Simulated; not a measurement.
Basis-set extrapolation for C3H5FO, SMILES `FC1COC1` (PBE0-D4/def2-TZVP geometry, frozen core, the Gaussian-basis code of the program). Multiplicity 1, RHF reference.

|  | def2-TZVPP | def2-QZVPP |
| --- | --- | --- |
| HF | -290.884909 | -290.897926 |
| MP2 correlation | -0.978388 | -1.053394 |
| CCSD(T) correlation | -1.044333 | not run |

Energies in hartree. Use E(X) = E(∞) + A·exp(−7.88·√X) for Hartree–Fock and E(X) = E(∞) + B·X^(−2.97) for correlation, with X = 3 and 4, and add CCSD(T) minus MP2 of the smaller set to the MP2 limit.

Question: What is the CCSD(T) energy at the basis-set limit?

Answer: HF limit: -290.897926 + (-0.013017) × 0.13774 = -290.89972. MP2 limit: -1.053394 + (-0.075006) × 0.74074 = -1.10895. Higher-order term: -1.044333 − (-0.978388) = -0.06594. Total: -292.07461 hartree, 381.7 kJ/mol below CCSD(T)/def2-TZVPP.

Wall times of runs on this molecule (10 atoms): PBE0-D4/def2-TZVPP single point, 1.6 s; CCSD(T)/def2-TZVPP single point, 78 s. They ran on 4 threads of Arm Neoverse V2. The hosts were shared, so the times are rough. The program was a development build.
